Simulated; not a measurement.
Reaction: C3H7Cl (1-chloropropane, SMILES CCCCl) → C2H5 (SMILES [CH2]C, doublet) + CH2Cl (SMILES [CH2]Cl, doublet) (the C-C bond breaks)
Each species at its own B3LYP-D3(BJ)/def2-TZVP minimum, one conformer.

Total energies in hartree. Radicals and triplets start from unrestricted determinants; spin-orbit coupling is neglected. Correlated methods leave the cores frozen. No relativity.

| species | HF/cc-pV(T+d)Z | CCSD(T)/cc-pV(T+d)Z | HF/cc-pV(Q+d)Z | CCSD(T)/cc-pV(Q+d)Z | CCSD(T)/cc-pV(D+d)Z | CCSDT(Q)/cc-pV(D+d)Z |
|---|---|---|---|---|---|---|
| 1: C3H7Cl (1-chloropropane, SMILES CCCCl) | -577.24785 | -578.05122 | -577.25907 | -578.11057 | -577.84631 | -577.84837 |
| 2: C2H5 (SMILES [CH2]C, doublet) | -78.62785 | -79.00245 | -78.63306 | -79.02569 | -78.91562 | -78.91668 |
| 3: CH2Cl (SMILES [CH2]Cl, doublet) | -498.51663 | -498.90011 | -498.52303 | -498.93482 | -498.78429 | -498.78553 |

Work out the bond dissociation energy (0 K, harmonic B3LYP-D3(BJ) zero-point energies) in kcal/mol: take Hartree-Fock from cc-pV(Q+d)Z, extrapolate the CCSD(T) correlation energy as X^-3 (X = 3, 4), and add CCSDT(Q) - CCSD(T) in cc-pV(D+d)Z. The further terms named in the bracket sum to -0.01311 hartree. 1 hartree = 627.51 kcal/mol.


Species 1: correlation (64·(-0.85150) - 27·(-0.80337))/37 = -0.88662; step -0.00206; E1 = -577.25907 + (-0.88662) + (-0.00206) = -578.14775
Species 2: correlation (64·(-0.39263) - 27·(-0.37460))/37 = -0.40579; step -0.00106; E2 = -78.63306 + (-0.40579) + (-0.00106) = -79.03991
Species 3: correlation (64·(-0.41179) - 27·(-0.38348))/37 = -0.43245; step -0.00124; E3 = -498.52303 + (-0.43245) + (-0.00124) = -498.95672
-1·E1 +1·E2 +1·E3 -0.01311 = 0.13801 hartree = 86.6 kcal/mol.
